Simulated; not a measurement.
**BFH2O: reaction (reductive elimination)**

How high is the barrier for the reaction (reductive elimination)? Relax the two ends, then run a nudged elastic band between them. Meant to form: H2–F3; to break: B1–H2, B1–F3. The start is a guess near the saddle point, from which both ends are pulled out.

All numbers below are computed with an electronic-structure code (RKS PBE0-D4/def2-SVPD).

### Step 1. The structure to begin with

Bond lengths: B1–F3 1.520 Å, B1–O4 1.410 Å, O4–H5 1.010 Å. Angles: F3–B1–O4 155.3°, B1–O4–H5 109.5°.

Structure file:

```xyz
5

B     0.0000    0.0000    0.0000
H     0.7533    0.0000    1.1682
F     1.5135    0.0000    0.1406
O    -1.2211    0.0000   -0.7050
H    -1.7308   -0.8467   -0.4965
```

### Step 2. A restrained relaxation towards end A

Springs on the bonds that form and break draw the guess towards this end; the thresholds are loose.

input.yaml

```yaml
crystal:
  periodic: [false, false, false]
  atoms:
    - { symbol: B, position_ang: [0.0, 0.0, 0.0] }
    - { symbol: H, position_ang: [0.7533, 0.0, 1.1682] }
    - { symbol: F, position_ang: [1.5135, 0.0, 0.1406] }
    - { symbol: O, position_ang: [-1.2211, 0.0, -0.705] }
    - { symbol: H, position_ang: [-1.7308, -0.8467, -0.4965] }
basis:
  gaussian: { orbitals: def2-SVPD }
hamiltonian:
  xc: pbe0
  dispersion: d4
relax:
  f_tol: 0.15
  max_steps: 25
  restrain:
    - { distance: [1, 2], at: 2.12, k: 30.0 }
    - { distance: [0, 1], at: 1.19, k: 30.0 }
    - { distance: [0, 2], at: 1.32, k: 30.0 }
```

Started as:

```sh
dft run input.yaml --threads 1 --pin off --max-ram 2048MiB --backend cpu --events-out ev --progress --plain --runs-dir out
```

Log:

```text
Warning: RAYON_NUM_THREADS=1 ignored (pool sized by the plan → 1); use --threads N
The last accepted step is kept in <dir> (removed where the run ends without a failure and the disk answers)
Engine: dft, aarch64-unknown-linux-gnu
Functional definition: PBE0
  parameter a = 0.25
  parameter kappa = 0.804
  parameter beta = 0.06672455060314922
  exchange = (1 - a)*pbe_x(kappa = kappa, mu = beta*pi^2/3) + a*exact_x
  correlation = pbe_c(beta = beta)
657 factors; their error is unknown
mean field evaluation 1: about -5456.3345 eV, gradient 5.0e1 eV
mean field evaluation 2: about -5447.7163 eV, gradient 8.6e1 eV
mean field evaluation 4: about -5460.5796 eV, gradient 1.6e0 eV
mean field evaluation 8: about -5460.5844 eV, gradient 3.4e-2 eV
mean field evaluation 16: about -5460.6062 eV, gradient 3.5e-5 eV
mean field -5460.60622260 eV, -200.6735773488 hartree, gradient 3.5e-5 eV, S^2 0.000000; 0 other end points of the search recorded, 0 dependent functions left out
the calculation of the forces begins
reference -5460.60625674 eV, -200.6735786033 hartree; 12, 12 occupied and 70, 70 virtual orbitals, 657 factors
relax step   1: F+E_penalty+E_count = -5460.64072878 eV  Δ(F+E_penalty+E_count) = +0.000e0 eV  max|allowed force component| = 6.385e0 eV/Å  E_restraint = 11.82892398 eV  max|allowed force component, restraints' pulls added| = 2.724e1 eV/Å  Δτ_max = 0.0000 Å  (26 SCF iters, accepted)
  distance H 1 - F 2 = 1.2782 Å
  distance B 0 - H 1 = 1.3900 Å
  distance B 0 - F 2 = 1.5200 Å
these checks for a lower state are left out or cut short: starts, cluster_reference, orbital_swaps, neighbouring_geometries, increment
657 factors; their error is unknown
mean field -5463.12865993 eV, -200.7662752106 hartree, gradient 1.9e-5 eV, S^2 0.000000; 0 other end points of the search recorded, 0 dependent functions left out
the calculation of the forces begins
reference -5463.12869170 eV, -200.7662763784 hartree; 12, 12 occupied and 70, 70 virtual orbitals, 657 factors
relax step   2: F+E_penalty+E_count = -5463.16207450 eV  Δ(F+E_penalty+E_count) = -2.521e0 eV  max|allowed force component| = 3.837e0 eV/Å  E_restraint = 4.29010647 eV  max|allowed force component, restraints' pulls added| = 1.509e1 eV/Å  Δτ_max = 0.1989 Å  (33 SCF iters, accepted)
  distance H 1 - F 2 = 1.6346 Å
  distance B 0 - H 1 = 1.3046 Å
  distance B 0 - F 2 = 1.5130 Å
these checks for a lower state are left out or cut short: starts, cluster_reference, orbital_swaps, neighbouring_geometries, increment
657 factors; their error is unknown
mean field evaluation 32: about -5464.7440 eV, gradient 2.0e-5 eV
mean field -5464.74396811 eV, -200.8256366914 hartree, gradient 2.0e-5 eV, S^2 0.000000; 0 other end points of the search recorded, 0 dependent functions left out
the calculation of the forces begins
reference -5464.74399847 eV, -200.8256378072 hartree; 12, 12 occupied and 70, 70 virtual orbitals, 657 factors
relax step   3: F+E_penalty+E_count = -5464.77722050 eV  Δ(F+E_penalty+E_count) = -1.615e0 eV  max|allowed force component| = 3.410e0 eV/Å  E_restraint = 1.54784474 eV  max|allowed force component, restraints' pulls added| = 1.122e1 eV/Å  Δτ_max = 0.2000 Å  (34 SCF iters, accepted)
  distance H 1 - F 2 = 1.8037 Å
  distance B 0 - H 1 = 1.2448 Å
  distance B 0 - F 2 = 1.3313 Å
these checks for a lower state are left out or cut short: starts, cluster_reference, orbital_swaps, neighbouring_geometries, increment
657 factors; their error is unknown
mean field -5465.43815896 eV, -200.8511477349 hartree, gradient 1.7e-5 eV, S^2 0.000000; 0 other end points of the search recorded, 0 dependent functions left out
the calculation of the forces begins
reference -5465.43818865 eV, -200.8511488259 hartree; 12, 12 occupied and 70, 70 virtual orbitals, 657 factors
relax step   4: F+E_penalty+E_count = -5465.47140741 eV  Δ(F+E_penalty+E_count) = -6.942e-1 eV  max|allowed force component| = 2.850e0 eV/Å  E_restraint = 0.06617519 eV  max|allowed force component, restraints' pulls added| = 2.850e0 eV/Å  Δτ_max = 0.2000 Å  (33 SCF iters, accepted)
  distance H 1 - F 2 = 2.0609 Å
  distance B 0 - H 1 = 1.2148 Å
  distance B 0 - F 2 = 1.3375 Å
these checks for a lower state are left out or cut short: starts, cluster_reference, orbital_swaps, neighbouring_geometries, increment
657 factors; their error is unknown
mean field -5465.59092526 eV, -200.8567617928 hartree, gradient 1.5e-5 eV, S^2 0.000000; 0 other end points of the search recorded, 0 dependent functions left out
the calculation of the forces begins
reference -5465.59095514 eV, -200.8567628906 hartree; 12, 12 occupied and 70, 70 virtual orbitals, 657 factors
relax step   5: F+E_penalty+E_count = -5465.62423445 eV  Δ(F+E_penalty+E_count) = -1.528e-1 eV  max|allowed force component| = 1.596e0 eV/Å  E_restraint = 0.00723256 eV  max|allowed force component, restraints' pulls added| = 1.596e0 eV/Å  Δτ_max = 0.1186 Å  (33 SCF iters, accepted)
  distance H 1 - F 2 = 2.0982 Å
  distance B 0 - H 1 = 1.1871 Å
  distance B 0 - F 2 = 1.3203 Å
these checks for a lower state are left out or cut short: starts, cluster_reference, orbital_swaps, neighbouring_geometries, increment
657 factors; their error is unknown
mean field -5465.56796717 eV, -200.8559180986 hartree, gradient 1.8e-5 eV, S^2 0.000000; 0 other end points of the search recorded, 0 dependent functions left out
the calculation of the forces begins
reference -5465.56799687 eV, -200.8559191899 hartree; 12, 12 occupied and 70, 70 virtual orbitals, 657 factors
relax step   6: F+E_penalty+E_count = -5465.60141803 eV  Δ(F+E_penalty+E_count) = +2.282e-2 eV  max|allowed force component| = 4.717e0 eV/Å  E_restraint = 0.08773132 eV  max|allowed force component, restraints' pulls added| = 4.717e0 eV/Å  Δτ_max = 0.1969 Å  (33 SCF iters, rejected (line search))
  distance H 1 - F 2 = 2.1876 Å
  distance B 0 - H 1 = 1.1687 Å
  distance B 0 - F 2 = 1.3487 Å
these checks for a lower state are left out or cut short: starts, cluster_reference, orbital_swaps, neighbouring_geometries, increment
657 factors; their error is unknown
mean field evaluation 64: about -5465.7541 eV, gradient 1.7e-5 eV
mean field -5465.75410313 eV, -200.8627584689 hartree, gradient 1.7e-5 eV, S^2 0.000000; 0 other end points of the search recorded, 0 dependent functions left out
the calculation of the forces begins
reference -5465.75413313 eV, -200.8627595714 hartree; 12, 12 occupied and 70, 70 virtual orbitals, 657 factors
relax step   7: F+E_penalty+E_count = -5465.78742253 eV  Δ(F+E_penalty+E_count) = -1.632e-1 eV  max|allowed force component| = 1.245e0 eV/Å  E_restraint = 0.00339039 eV  max|allowed force component, restraints' pulls added| = 1.245e0 eV/Å  Δτ_max = 0.0981 Å  (33 SCF iters, accepted)
  distance H 1 - F 2 = 2.1335 Å
  distance B 0 - H 1 = 1.1848 Å
  distance B 0 - F 2 = 1.3242 Å
these checks for a lower state are left out or cut short: starts, cluster_reference, orbital_swaps, neighbouring_geometries, increment
657 factors; their error is unknown
mean field -5465.88254677 eV, -200.8674786856 hartree, gradient 1.9e-5 eV, S^2 0.000000; 0 other end points of the search recorded, 0 dependent functions left out
the calculation of the forces begins
reference -5465.88257682 eV, -200.8674797898 hartree; 12, 12 occupied and 70, 70 virtual orbitals, 657 factors
relax step   8: F+E_penalty+E_count = -5465.91589289 eV  Δ(F+E_penalty+E_count) = -1.285e-1 eV  max|allowed force component| = 1.218e0 eV/Å  E_restraint = 0.01838429 eV  max|allowed force component, restraints' pulls added| = 1.218e0 eV/Å  Δτ_max = 0.1000 Å  (33 SCF iters, accepted)
  distance H 1 - F 2 = 2.1542 Å
  distance B 0 - H 1 = 1.1843 Å
  distance B 0 - F 2 = 1.3249 Å
these checks for a lower state are left out or cut short: starts, cluster_reference, orbital_swaps, neighbouring_geometries, increment
657 factors; their error is unknown
mean field -5466.06299709 eV, -200.8741101124 hartree, gradient 2.2e-5 eV, S^2 0.000000; 0 other end points of the search recorded, 0 dependent functions left out
the calculation of the forces begins
reference -5466.06302725 eV, -200.8741112209 hartree; 12, 12 occupied and 70, 70 virtual orbitals, 657 factors
relax step   9: F+E_penalty+E_count = -5466.09635829 eV  Δ(F+E_penalty+E_count) = -1.805e-1 eV  max|allowed force component| = 5.565e-1 eV/Å  E_restraint = 0.01024947 eV  max|allowed force component, restraints' pulls added| = 5.565e-1 eV/Å  Δτ_max = 0.1500 Å  (33 SCF iters, accepted)
  distance H 1 - F 2 = 2.1454 Å
  distance B 0 - H 1 = 1.1874 Å
  distance B 0 - F 2 = 1.3257 Å
these checks for a lower state are left out or cut short: starts, cluster_reference, orbital_swaps, neighbouring_geometries, increment
657 factors; their error is unknown
mean field -5466.09507933 eV, -200.8752891132 hartree, gradient 1.1e-5 eV, S^2 0.000000; 0 other end points of the search recorded, 0 dependent functions left out
the calculation of the forces begins
reference -5466.09510947 eV, -200.8752902207 hartree; 12, 12 occupied and 70, 70 virtual orbitals, 657 factors
relax step  10: F+E_penalty+E_count = -5466.12844604 eV  Δ(F+E_penalty+E_count) = -3.209e-2 eV  max|allowed force component| = 5.174e-1 eV/Å  E_restraint = 0.00388693 eV  max|allowed force component, restraints' pulls added| = 1.314e-1 eV/Å  Δτ_max = 0.0831 Å  (29 SCF iters, accepted)
  distance H 1 - F 2 = 2.1339 Å
  distance B 0 - H 1 = 1.1875 Å
  distance B 0 - F 2 = 1.3277 Å
657 factors; their error is unknown
mean field evaluation 96: about -5466.0951 eV, gradient 1.2e-1 eV
mean field -5466.09507933 eV, -200.8752891132 hartree, gradient 1.3e-5 eV, S^2 0.000000; 1 other end points of the search recorded, 0 dependent functions left out
the calculation of the forces begins
reference -5466.09510947 eV, -200.8752902207 hartree; 12, 12 occupied and 70, 70 virtual orbitals, 657 factors
Total energy: -5466.12847617 eV, -200.8765164245 hartree
Atom 0 at     0.130665    -0.056904     0.303757 Å, force    -0.137346     0.038984     0.150478 eV/Å
Atom 1 at     0.414738     0.318707     1.393841 Å, force    -0.175116     0.111997     0.364645 eV/Å
Atom 2 at     1.148068    -0.257920    -0.525324 Å, force     0.189707    -0.158675    -0.517368 eV/Å
Atom 3 at    -1.140278    -0.269839    -0.078680 Å, force     0.084799    -0.017296    -0.037862 eV/Å
Atom 4 at    -1.238293    -0.580744    -0.986294 Å, force     0.037957     0.024990     0.040107 eV/Å
Dipole moment:    -0.132703    -0.071286    -0.182391 e Å
```

It took 20 s on 1 thread of Arm Neoverse V1, shared host; peak memory 0.12 GiB.

The steps of the relaxation:

```csv
step,energy from step 1 (eV),largest force component (eV/Å)
1,0.0000,6.3848
2,-2.5213,3.8373
3,-4.1365,3.4101
4,-4.8307,2.8498
5,-4.9835,1.5964
6x,-4.9607,4.7171
7,-5.1467,1.2451
8,-5.2752,1.2177
9,-5.4556,0.5565
10,-5.4877,0.5174
```

Step 1 is the start. 1 step was tried and not accepted (6; marked x where the table lists them). Energies and forces in the table leave out the springs, which the log lists apart; the run stops on the force with the springs' pull added.

After: Bond lengths: B1–H2 1.187 Å, B1–F3 1.328 Å, B1–O4 1.344 Å, O4–H5 0.964 Å. Angles: H2–B1–F3 116.0°, H2–B1–O4 122.5°, F3–B1–O4 121.5°, B1–O4–H5 114.5°.

Pairs that crossed the distance rule for bonds on the way: came closer B1–H2.

### Step 3. End point A

It starts where the restrained run ended.

input.yaml

```yaml
crystal:
  periodic: [false, false, false]
  atoms:
    - { symbol: B, position_ang: [0.130665, -0.056904, 0.303757] }
    - { symbol: H, position_ang: [0.414738, 0.318707, 1.393841] }
    - { symbol: F, position_ang: [1.148068, -0.25792, -0.525324] }
    - { symbol: O, position_ang: [-1.140278, -0.269839, -0.07868] }
    - { symbol: H, position_ang: [-1.238293, -0.580744, -0.986294] }
basis:
  gaussian: { orbitals: def2-SVPD }
hamiltonian:
  xc: pbe0
  dispersion: d4
relax:
  f_tol: 0.03
  max_steps: 50
```

Started as:

```sh
dft run input.yaml --threads 1 --pin off --max-ram 2048MiB --backend cpu --events-out ev --progress --plain --runs-dir out
```

Log, shortened:

```text
Warning: RAYON_NUM_THREADS=1 ignored (pool sized by the plan → 1); use --threads N
[...]
[... 1 set-up line as earlier in the session ...]
[...]
657 factors; their error is unknown
[...]
mean field -5466.09508059 eV, -200.8752891594 hartree, gradient 1.2e-5 eV, S^2 0.000000; 0 other end points of the search recorded, 0 dependent functions left out
[...]
reference -5466.09511062 eV, -200.8752902629 hartree; 12, 12 occupied and 70, 70 virtual orbitals, 657 factors
[...]
Atom 0 at     0.138434    -0.056105     0.307035 Å, force    -0.002933     0.000108     0.001984 eV/Å
Atom 1 at     0.391845     0.325615     1.414982 Å, force     0.001561     0.000361     0.000246 eV/Å
Atom 2 at     1.135718    -0.270690    -0.560053 Å, force     0.000223    -0.000277    -0.001130 eV/Å
Atom 3 at    -1.132059    -0.270209    -0.072324 Å, force     0.000394    -0.000041    -0.000189 eV/Å
Atom 4 at    -1.219037    -0.575311    -0.982339 Å, force     0.000755    -0.000151    -0.000912 eV/Å
Dipole moment:    -0.126273    -0.062949    -0.164538 e Å
```

Wall time 12 s (1 thread of Arm Neoverse V1, shared host); peak memory 0.12 GiB.

Relaxation path:

| step | energy from step 1 (eV) | largest force component (eV/Å) |
| --- | --- | --- |
| 1 | 0.0000 | 0.5174 |
| 2 | -0.0126 | 0.2151 |
| 3 | -0.0149 | 0.1054 |
| 4x | -0.0149 | 0.2258 |
| 5 | -0.0153 | 0.0503 |
| 6 | -0.0155 | 0.0029 |

Step 1 is the start. 1 step was tried and not accepted (4; marked x where the table lists them).

After: Bond lengths: B1–H2 1.199 Å, B1–F3 1.339 Å, B1–O4 1.343 Å, O4–H5 0.964 Å. Angles: H2–B1–F3 119.5°, H2–B1–O4 120.8°, F3–B1–O4 119.7°, B1–O4–H5 113.7°.

(Part 1 of 3 ends here.)
